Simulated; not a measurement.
# Volume per atom (Å³)

A. TiO2 (rutile, P4₂/mnm)
B. TiO2 (anatase, I4₁/amd)

Computed with an electronic-structure code (plane waves, PAW), its PAW set soft_1. Each column's cells are at rest at that level. The structures are the rest points that the relaxations reached, not proven lowest.

```csv
system,PBE,r2SCAN (own geometry)
A,10.65,10.41
B,11.67,[?]
```

Task: What belongs in the gaps?

Result: 
- B, r2SCAN (own geometry): 11.40

The program is a code for electronic structure.
